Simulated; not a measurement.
CaCO3 (R-3c, No. 167) was calculated with LDA (PAW).

Settings: plane-wave cutoff 520 eV, 8×8×8 k mesh, Fermi–Dirac smearing 0.01 eV, scalar-relativistic PAW data made under PBE.

Shape and atoms are relaxed at each volume.

Pressure at four volumes; x = ln(V/11.604 Å³). One pressure is withheld.

```csv
V (Å³/atom),x,P (GPa)
11.140,-0.0408,3.86
11.604,0.0000,0.00
11.836,0.0198,-1.65
12.069,0.0393,?
```

**Question.** Pass a parabola P(x) through the three rows shown, estimate the bulk modulus and its pressure derivative near zero pressure, and predict the withheld pressure.

**Answer.** Slopes between the rows: (0.00 − (3.86))/(0.0000 − (-0.0408)) = -94.61 and (-1.65 − (0.00))/(0.0198 − (0.0000)) = -83.33 GPa. Their difference over the span 0.0606 is c = 11.28/0.0606 = 186.1 GPa, so P(x) = 3.86 + (-94.61)(x − (-0.0408)) + 186.1 (x − (-0.0408))(x − (0.0000)). At the middle row B = −dP/dx = −[-94.61 + 186.1 × 0.0408] = 87.0 GPa, and B′ = dB/dP = 2c/B = 4.3. At x = 0.0393 the parabola gives -3.13 GPa; the run gives -3.14 GPa. The Birch–Murnaghan fit to the energies at all volumes has B0 = 86.9 GPa and B′ = 4.2.

Note: the volume lies 5 % below that of the published cell; the bulk modulus comes from volumes at which shape and atoms were relaxed.

The program is a quantum-chemistry and plane-wave code.
